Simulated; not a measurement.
Elastic constant C44 (GPa) of solids drawn from the class of elemental solids other than molecular ones, at two levels: LDA (PAW), and PBEsol (plane waves, PAW).

```json
[
 {"solid": "fcc Al", "LDA": "30.2", "PBEsol": "31.0", "shift (%)": "+2.6"},
 {"solid": "hcp Lu", "LDA": "36.5", "PBEsol": "34.1", "shift (%)": "-6.6"},
 {"solid": "fcc Rh", "LDA": "222", "PBEsol": "211", "shift (%)": "-5.0"},
 {"solid": "bcc Fe", "LDA": "155", "PBEsol": "134", "shift (%)": "-13.5"},
 {"solid": "hcp Tl", "LDA": "9.29", "PBEsol": "8.76", "shift (%)": "-5.7"},
 {"solid": "fcc Sr", "LDA": "13.7", "PBEsol": "12.4", "shift (%)": "-9.5"},
 {"solid": "hcp Zn", "LDA": "45.9", "PBEsol": "43.2", "shift (%)": "-5.9"},
 {"solid": "fcc Ca", "LDA": "11.7", "PBEsol": "14.3", "shift (%)": "+22"},
 {"solid": "fcc Pt", "LDA": "80.2", "PBEsol": "76.3", "shift (%)": "-4.9"},
 {"solid": "bcc Rb", "LDA": "2.34", "PBEsol": "2.15", "shift (%)": "-8.1"}
]
```

The shifts run from -13.5 % to +22 %, with a median of -5.8 %.

Over all 10 rows PBEsol is the larger in 2.

Each value comes from a single k-mesh and smearing width, and the width can differ between the two levels (as for fcc Sr). Shear constants of metals are sensitive to both, so shifts of a few per cent, and the outlying rise for fcc Ca, may be partly numerical.

The program's runs of these crystals have no spin polarisation, but for bcc Fe.

Density-functional runs with spin start from parallel moments for bcc Fe.

Spin–orbit coupling is left out, also for the solids with elements from indium on (hcp Lu, hcp Tl, fcc Pt); its size isn't shown.

Each level is taken at its own relaxed cell. The program's density-functional and Hartree–Fock values are scalar-relativistic unless marked +SOC, with PAW data made under PBE.
